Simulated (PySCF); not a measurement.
# One shape, several levels: NaCl (SMILES [Na][Cl])

Aim: a comparison of 6 runs (UPBE0/STO-6G, r2SCAN/STO-6G, CCSDT(Q)/STO-6G, CISD/STO-6G, CCSD(T)/STO-6G, UCCSD(T)/STO-6G) of NaCl. 

Program for the calculation: PySCF 2.14.0.

6 further runs of the same task are left out: 6 set aside as unsound or not needed.

## Step 1: The system as given

The species is NaCl (2 atoms), meant as a singlet with charge 0. SMILES: `[Na][Cl]`. The Na1–Cl2 distance was set to 3.537 Å, away from the relaxed value.

Bond lengths: Na1–Cl2 3.537 Å.

## Step 2: The energy at UPBE0/STO-6G (run 1)

The input, input.py:

```python
from pyscf import gto, dft

molecule = gto.M(
    atom='''
Na    -3.768001     1.206112    -1.957747
Cl     1.925820    -0.688238     0.984547
''',
    verbose=4,
    basis='sto-6g',
    unit='bohr',
    max_memory=1860,
    charge=0,
)

mf = dft.UKS(molecule)
mf.xc = 'pbe0'
mf.conv_tol = 1e-10
mf.grids.level = 5
mf.kernel()
if not mf.converged:
    mf = mf.newton().run(mf.mo_coeff, mf.mo_occ)
for _ in range(3):
    mo, _, stable, _ = mf.stability(return_status=True)
    if stable:
        break
    mf.kernel(mf.make_rdm1(mo, mf.mo_occ))

e_final = mf.e_tot
print(f'total energy: {e_final:.8f} hartree')
```

On the command line:

```
$ OMP_NUM_THREADS=1 python input.py
```

What it wrote:

```text
PySCF version 2.14.0

[INPUT] num. atoms = 2
[INPUT] num. electrons = 28
[INPUT] charge = 0
[INPUT] spin (= nelec alpha-beta = 2S) = 0
[INPUT] symmetry False subgroup None
[INPUT] Mole.unit = bohr
[INPUT] Symbol           X                Y                Z      unit          X                Y                Z       unit  Magmom
[INPUT]  1 Na    -1.993940259924   0.638246984217  -1.035995097147 AA   -3.768001000000   1.206112000000  -1.957747000000 Bohr   0.0
[INPUT]  2 Cl     1.019100056334  -0.364199865289   0.520999835480 AA    1.925820000000  -0.688238000000   0.984547000000 Bohr   0.0

nuclear repulsion = 27.9805795116482
number of shells = 10
number of NR pGTOs = 108
number of NR cGTOs = 18
basis = sto-6g
ecp = {}

[... 66 lines left out ...]
converged SCF energy = -619.993410856639  <S^2> = 7.1054274e-15  2S+1 = 1
[... 2 lines left out ...]
total energy: -619.99341086 hartree
```

Wall time 3.3 s (1 thread of Arm Neoverse V2, shared host); peak memory 0.26 GiB.

## Step 3: The energy at r2SCAN/STO-6G (run 2)

The input, input.py:

```python
from pyscf import gto, dft

molecule = gto.M(
    atom=[
    ('Na', (-1.993940, 0.638247, -1.035995)),
    ('Cl', (1.019100, -0.364200, 0.521000)),
],
    charge=0,
    max_memory=1860,
    verbose=3,
    basis='sto-6g',
)

mf = dft.RKS(molecule)
mf.xc = 'r2scan'
mf.grids.level = 5
mf.conv_tol = 1e-10
mf.kernel()
if not mf.converged:
    mf = mf.newton().run(mf.mo_coeff, mf.mo_occ)

etot = mf.e_tot
print('Final energy', etot)
```

On the command line:

```
$ OMP_NUM_THREADS=1 python input.py
```

What it wrote:

```text
converged SCF energy = -620.201594336045
Final energy -620.2015943360446
```

Wall time 1.9 s (1 thread of Arm Neoverse V2, shared host); peak memory 0.17 GiB.

Run 3 isn't shown in full; the table further down has it.

## Step 4: A single-point energy at CISD/STO-6G (run 4)

The input, calc.py:

```python
from pyscf import gto, ci

mol = gto.M(
    atom='Na -1.993940 0.638247 -1.035995; Cl 1.019100 -0.364200 0.521000',
    spin=0,
    verbose=3,
    max_memory=1860,
    basis='sto-6g',
    charge=0,
)

calc0 = mol.RHF()
calc0.conv_tol = 1e-10
calc0.kernel()
if not calc0.converged:
    calc0 = calc0.newton().run(calc0.mo_coeff, calc0.mo_occ)

cisd = ci.CISD(calc0, frozen=6)
cisd.kernel()
e_final = cisd.e_tot
print('Final energy', e_final)
```

On the command line:

```
$ OMP_NUM_THREADS=1 python calc.py
```

What it wrote:

```text
converged SCF energy = -619.204400596001
E(RCISD) = -619.2436566181731  E_corr = -0.03925602217177371
Final energy -619.2436566181731
```

Wall time 0.66 s (1 thread of Arm Neoverse V2, shared host); peak memory 0.12 GiB.

Run 5 isn't shown in full; the table further down has it.

## Step 5: The energy at UCCSD(T)/STO-6G (run 6)

The input, input.py:

```python
from pyscf import gto, scf, cc

mol = gto.Mole()
mol.atom = 'Na -1.993940 0.638247 -1.035995; Cl 1.019100 -0.364200 0.521000'
mol.verbose = 3
mol.spin = 0
mol.max_memory = 1860
mol.basis = 'sto-6g'
mol.build()

mf = scf.UHF(mol)
mf.conv_tol = 1e-10
mf.kernel()
if not mf.converged:
    mf = mf.newton().run(mf.mo_coeff, mf.mo_occ)
for _ in range(3):
    mo, _, stable, _ = mf.stability(return_status=True)
    if stable:
        break
    mf.kernel(mf.make_rdm1(mo, mf.mo_occ))

mycc = cc.CCSD(mf, frozen=6)
mycc.kernel()
e_t = mycc.ccsd_t()
e_final = mycc.e_tot + e_t
print('E = %.10f Eh' % e_final)
```

On the command line:

```
$ OMP_NUM_THREADS=1 python input.py
```

What it wrote:

```text
converged SCF energy = -619.204400596001  <S^2> = 2.1316282e-14  2S+1 = 1
<class 'pyscf.scf.uhf.UHF'> wavefunction is stable in the internal stability analysis
E(UCCSD) = -619.2437870579844  E_corr = -0.03938646198316718
UCCSD(T) correction = -0.00163487407920885
E = -619.2454219321 Eh
```

Wall time 0.74 s (1 thread of Arm Neoverse V2, shared host); peak memory 0.12 GiB.

## Step 6: The series

| run | level | follow instability | integration grid | energy (Eh) | dipole moment (D) of the reference | HOMO energy (eV) | LUMO energy (eV) | wall time |
| --- | --- | --- | --- | --- | --- | --- | --- | --- |
| 1 | UPBE0/STO-6G | yes | 5 | -619.993411 | 15.60 | 0.66 | 3.52 | 3.3 s |
| 2 | r2SCAN/STO-6G | – | 5 | -620.201594 | 15.63 | – | – | 1.9 s |
| 3 | CCSDT(Q)/STO-6G | – | – | -619.245283 | 16.70 | -2.60 | 7.75 | 1.4 s |
| 4 | CISD/STO-6G | – | – | -619.243657 | 16.70 | -2.60 | 7.75 | 0.66 s |
| 5 | CCSD(T)/STO-6G | – | – | -619.245422 | 16.70 | -2.60 | 7.75 | 0.7 s |
| 6 | UCCSD(T)/STO-6G | yes | – | -619.245422 | 16.70 | -2.60 | 7.75 | 0.74 s |

## Step 7: What came out

| quantity | value |
| --- | --- |
| run 6: total energy | -619.24542 Eh |
| run 6: dipole moment (Hartree–Fock density) | 16.70 D |
| run 6: HOMO energy (Hartree–Fock orbitals) | -2.60 eV |
| run 6: LUMO energy (Hartree–Fock orbitals) | 7.75 eV |
| run 6: HOMO–LUMO gap (Hartree–Fock orbitals) | 10.34 eV |
| run 6: correlation energy (6 core orbitals frozen) | -41.0 mEh |
| run 6: (T) correction | -1.63 mEh |
| run 6: T1 diagnostic | 0.004 |

What this shows: Totals of different functionals can't be ranked against each other. In runs 1, 2, 3, 4, 5, 6 the basis is minimal, so the values are rough. All runs together took 8.7 s, the longest 3.3 s.
